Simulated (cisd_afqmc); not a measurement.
Input (AFQMC/CISD/cc-pVDZ; cisd_afqmc is a phaseless AFQMC code with CISD trial states that reads the integrals written by the unnamed code):

Unnamed-code input:
```python
import cisd_afqmc

open("ham.yaml", "w").write("""\
crystal:
  periodic: [false, false, false]
  atoms:
    - {symbol: C, position_ang: [-0.00000000, -0.00000000, -0.49957241]}
    - {symbol: N, position_ang: [0.00000000, 0.00000000, 0.65396892]}
    - {symbol: H, position_ang: [-0.00000000, -0.00000000, -1.58034801]}
basis:
  gaussian:
    orbitals: cc-pVDZ
magnetization: {spin_polarized: false}
correlation: {method: ccsd, electrons: outside_noble_gas, hamiltonian_folder: ham}
""")
rep = cisd_afqmc.dft("ham.yaml")
e_ccsd = rep["correlation"]["coupled_cluster"]["energy"]["hartree"]
out = cisd_afqmc.run("ham", e_ccsd, trial="CISD", walkers=2000, populations=1, threads=12, dt=0.005, steps=40, early=24, settle=10, least=100,
    cut=5e-5, rank_cut=2e-4, target=0.0004, seconds=1000, seed=4, memory=62639, gpu=True)
```

Output:

```
orbitals 31, occupied [5], factors 165 of 313, rank of the doubles 83 of 130
E(HF) = -92.883076
E(CCSD) on the cut factors = -93.176613, shift to the whole factors -0.000013
Energy of the trial state on the determinant = -93.176575
  tau behind 7.2 of longer steps, mean of the populations' last blocks
   2.0  -93.18855
   4.0  -93.18990
   6.0  -93.19050
   8.0  -93.18993
  10.0  -93.18914
  12.0  -93.19083
  14.0  -93.19111
  16.0  -93.19021
  18.0  -93.19083
  20.0  -93.19063
  22.0  -93.19254
blocks 99 (1 outliers left out), error by blocks joined: 1: 0.00017, 2: 0.00019, 4: 0.00022, 8: 0.00024
E(AFQMC/CISD) = -93.19045 +/- 0.00024
```

The two halves of the walk average -93.19006 and -93.19107 Eh, farther apart than the printed bar allows, so the bar may be too narrow.
